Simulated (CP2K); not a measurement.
**PM3 run of C2HNS (n.equiv.cchs)**

Aim: the energy change on altering one bond length of C2HNS (n.equiv.cchs) at PM3, from 2 runs. 

The results are computed with CP2K 2026.2.

1 further run of the same task is left out (set aside as unsound or not needed).

## Step 1: The system as given

C2HNS: 5 atoms, total charge 0, spin state singlet. As SMILES, `N#CC=S`. The coordinates come from a GFN2-xTB relaxation.

Bond lengths: N1–C2 1.148 Å, C2–C3 1.402 Å, C3–S4 1.624 Å, C3–H5 1.087 Å. Angles: N1–C2–C3 178.8°, C2–C3–S4 122.3°, C2–C3–H5 116.6°, S4–C3–H5 121.2°.

## Step 2: Energy and gradient at PM3

Contents of qs.inp:

```
&FORCE_EVAL
  METHOD QS
  &DFT
    &QS
      METHOD PM3
      EPS_DEFAULT 1.0E-10
      &SE
        &COULOMB
          CUTOFF [angstrom] 50
          RC_RANGE [angstrom] 0
        &END COULOMB
        &EXCHANGE
          CUTOFF [angstrom] 50
          RC_RANGE [angstrom] 0
        &END EXCHANGE
      &END SE
    &END QS
    &POISSON
      PERIODIC NONE
      POISSON_SOLVER ANALYTIC
    &END POISSON
    &SCF
      SCF_GUESS ATOMIC
      EPS_SCF 1.0E-06
      MAX_SCF 150
      ADDED_MOS 8
      &DIAGONALIZATION
        ALGORITHM STANDARD
      &END DIAGONALIZATION
      &MIXING
        METHOD DIRECT_P_MIXING
        ALPHA 0.4
      &END MIXING
    &END SCF
    &PRINT
      &MOMENTS
        PERIODIC F
        REFERENCE COM
        MAX_MOMENT 1
      &END MOMENTS
      &MO ON
        ENERGIES T
        OCCUPATION_NUMBERS T
        NDIGITS 6
        &EACH
          QS_SCF 0
        &END EACH
        ADD_LAST NUMERIC
      &END MO
      &HIRSHFELD OFF
      &END HIRSHFELD
    &END PRINT
  &END DFT
  &SUBSYS
    &CELL
      ABC 9.9 10.2 11.1
      PERIODIC NONE
    &END CELL
    &COORD
      N     -1.053360    -0.094360     1.733910
      C     -0.444470    -0.097610     0.760450
      C      0.295970    -0.071730    -0.429310
      S      0.387780     1.252240    -1.365740
      H      0.814090    -0.988550    -0.699310
    &END COORD
    &TOPOLOGY
      &CENTER_COORDINATES
      &END CENTER_COORDINATES
    &END TOPOLOGY
  &END SUBSYS
  &PRINT
    &FORCES ON
    &END FORCES
  &END PRINT
&END FORCE_EVAL

&GLOBAL
  PROJECT_NAME qs
  RUN_TYPE ENERGY_FORCE
  PRINT_LEVEL MEDIUM
&END GLOBAL
```

Run with:

```console
$ OMP_NUM_THREADS=1 cp2k.psmp -i qs.inp -o qs.out
```

Output:

```text
CP2K| version string:                                       CP2K version 2026.2
[...]
 GLOBAL| Method name                                                        CP2K
[...]
 GLOBAL| Run type                                                   ENERGY_FORCE
[...]
 *** WARNING in qs_environment.F:2210 :: More added MOs requested than     ***
 *** available. The full set of unoccupied MOs will be used. Use           ***
 *** 'ADDED_MOS -1' to always use all available MOs and to get rid of this ***
[...]
                             - Atoms:                                          5
[...]
                             - Spherical basis functions:                     17
[...]
 Number of electrons:                                                         20
[...]
     1 P_Mix/Diag. 0.40E+00    0.0     0.95999944       -17.4435621569 -1.74E+01
[...]
    17 DIIS/Diag.  0.12E-06    0.0     0.00000047       -21.9793150964 -1.63E-12
  *** SCF run converged in    17 steps ***
  Core-core repulsion energy [eV]:                            921.25922171457739
  Core Hamiltonian energy [eV]:                              -924.03835145649714
  Two-electron integral energy [eV]:                        -1190.61690050095535
  Electronic energy [eV]:                                   -1519.34680170697493
  Total energy [eV]:                                         -598.08757999239754
  Atomic reference energy [eV]:                               601.46052843692621
  Heat of formation [kcal/mol]:                                77.78204510223965
[...]
 SE_DIPOLE| Moment [Debye]         -1.13909500       1.62610497       0.84152184
 SE_DIPOLE| Derivative [a.u.]       0.00000000       0.00000000       0.00000000
 ENERGY| Total FORCE_EVAL ( QS ) energy [hartree]            -21.979315096402193
 FORCES| Atomic forces [hartree/bohr]
 FORCES|   Atom     x               y               z               |f|
 FORCES|      1 -1.91751334E-02 -7.62562997E-04  3.07807019E-02   3.62728390E-02
 FORCES|      2  1.10007198E-02 -3.80888513E-03 -1.48496223E-02   1.88688824E-02
 FORCES|      3  6.91253036E-03  4.41767359E-02 -3.74089820E-02   5.82992196E-02
 FORCES|      4 -1.34772933E-03 -2.96577741E-02  1.97611423E-02   3.56637447E-02
 FORCES|      5  2.60961256E-03 -9.94751364E-03  1.71676010E-03   1.04264266E-02
 FORCES| Sum     2.77555756E-16 -2.49800181E-16 -2.77555756E-17
 FORCES| Total atomic force                                       3.74443187E-16
[...]
```

Wall time 0.28 s (1 thread of Arm Neoverse V1, shared host).

## Step 3: The distorted shape, same level

Contents of mol.inp:

```
&GLOBAL
  PROJECT mol
  RUN_TYPE ENERGY_FORCE
  PRINT_LEVEL MEDIUM
&END GLOBAL

&FORCE_EVAL
  METHOD QS
  &DFT
    CHARGE 0
    MULTIPLICITY 1
    ! Quickstep
    &QS
      METHOD PM3
      EPS_DEFAULT 1.0E-10
      &SE
        &COULOMB
          CUTOFF [angstrom] 50
          RC_RANGE [angstrom] 0
        &END COULOMB
        &EXCHANGE
          CUTOFF [angstrom] 50
          RC_RANGE [angstrom] 0
        &END EXCHANGE
      &END SE
    &END QS
    ! no periodic images
    &POISSON
      PERIODIC NONE
      POISSON_SOLVER ANALYTIC
    &END POISSON
    ! self-consistent field
    &SCF
      SCF_GUESS ATOMIC
      EPS_SCF 1.0E-06
      MAX_SCF 150
      ADDED_MOS 8
      &DIAGONALIZATION
        ALGORITHM STANDARD
      &END DIAGONALIZATION
      &MIXING
        METHOD DIRECT_P_MIXING
        ALPHA 0.4
      &END MIXING
    &END SCF
    ! extra output
    &PRINT
      &MOMENTS
        PERIODIC F
        REFERENCE COM
        MAX_MOMENT 1
      &END MOMENTS
      &MO ON
        ENERGIES T
        OCCUPATION_NUMBERS T
        NDIGITS 6
        &EACH
          QS_SCF 0
        &END EACH
        ADD_LAST NUMERIC
      &END MO
      &HIRSHFELD OFF
      &END HIRSHFELD
    &END PRINT
  &END DFT
  ! atoms, cell and kinds
  &SUBSYS
    ! box in angstrom
    &CELL
      ABC [angstrom] 10.3 10.2 11.8
      PERIODIC NONE
    &END CELL
    &COORD
      N     -1.497602    -0.109887     2.447731
      C     -0.888712    -0.113137     1.474271
      C      0.295970    -0.071730    -0.429310
      S      0.387780     1.252240    -1.365740
      H      0.814090    -0.988550    -0.699310
    &END COORD
    &TOPOLOGY
      &CENTER_COORDINATES
      &END CENTER_COORDINATES
    &END TOPOLOGY
  &END SUBSYS
  &PRINT
    &FORCES ON
    &END FORCES
  &END PRINT
&END FORCE_EVAL
```

Run with:

```console
$ OMP_NUM_THREADS=1 cp2k.psmp -i mol.inp -o mol.out
```

Output:

```text
CP2K| version string:                                       CP2K version 2026.2
[...]
 GLOBAL| Method name                                                        CP2K
[...]
 GLOBAL| Run type                                                   ENERGY_FORCE
[...]
 *** WARNING in qs_environment.F:2210 :: More added MOs requested than     ***
 *** available. The full set of unoccupied MOs will be used. Use           ***
 *** 'ADDED_MOS -1' to always use all available MOs and to get rid of this ***
[...]
                             - Atoms:                                          5
[...]
                             - Spherical basis functions:                     17
[...]
 Number of electrons:                                                         20
[...]
     1 P_Mix/Diag. 0.40E+00    0.0     0.99082874       -17.6656930855 -1.77E+01
[...]
    18 DIIS/Diag.  0.22E-06    0.0     0.00000046       -21.8308007175 -5.62E-12
  *** SCF run converged in    18 steps ***
  Core-core repulsion energy [eV]:                            813.01493841705053
  Core Hamiltonian energy [eV]:                              -918.30389606482288
  Two-electron integral energy [eV]:                         -977.51468114163220
  Electronic energy [eV]:                                   -1407.06123663563881
  Total energy [eV]:                                         -594.04629821858850
  Atomic reference energy [eV]:                               601.46052843692621
  Heat of formation [kcal/mol]:                               170.97622413310202
[...]
 SE_DIPOLE| Moment [Debye]         -3.44934614       0.85550535       4.96786109
 SE_DIPOLE| Derivative [a.u.]       0.00000000       0.00000000       0.00000000
 ENERGY| Total FORCE_EVAL ( QS ) energy [hartree]            -21.830800717453442
 FORCES| Atomic forces [hartree/bohr]
 FORCES|   Atom     x               y               z               |f|
 FORCES|      1 -9.75141720E-03 -2.80208777E-04  1.56328112E-02   1.84269758E-02
 FORCES|      2  6.05954091E-02 -1.65593412E-05 -9.60300897E-02   1.13549910E-01
 FORCES|      3 -2.54450654E-02  7.30321405E-02 -3.10906436E-03   7.74003306E-02
 FORCES|      4 -1.44115017E-02 -6.10340139E-02  5.92005644E-02   8.62412260E-02
 FORCES|      5 -1.09874248E-02 -1.17013584E-02  2.43057785E-02   2.91275842E-02
 FORCES| Sum     8.32667268E-17  3.19189120E-16  1.38777878E-16
 FORCES| Total atomic force                                       3.57874756E-16
[...]
```

It took 0.26 s on 1 thread of Arm Neoverse V1, shared host.

## Step 4: Summary of results

Level: PM3.

| quantity | value |
| --- | --- |
| first shape: total energy | -21.97932 Eh |
| first shape: dipole moment | 2.16 D |
| first shape: HOMO energy | -9.79 eV |
| first shape: LUMO energy | -2.58 eV |
| first shape: HOMO–LUMO gap | 7.21 eV |
| first shape: heat of formation at this unrelaxed shape | 77.8 kcal/mol |
| first shape: largest force on an atom | 2.998 eV/Å |
| distorted shape: total energy | -21.83080 Eh |
| distorted shape: dipole moment | 6.11 D |
| distorted shape: HOMO energy | -10.52 eV |
| distorted shape: LUMO energy | -2.90 eV |
| distorted shape: HOMO–LUMO gap | 7.62 eV |
| distorted shape: heat of formation at this unrelaxed shape | 171.0 kcal/mol |
| distorted shape: largest force on an atom | 5.839 eV/Å |
| energy change with the C2–C3 bond stretched from 1.402 to 2.243 Å | 4.041 eV |

**Reading.** One bond (distorted shape) is far stretched, which a spin-restricted single reference describes badly. With the C2–C3 bond stretched from 1.402 to 2.243 Å the energy rises by 4.04 eV (93 kcal/mol). The first shape isn't relaxed at this level, so the change isn't measured from a minimum. A restricted reference can't describe the breaking bond well at this length. The largest force (first shape) is 3.00 eV/Å: the shape isn't a stationary point for this species at this level.
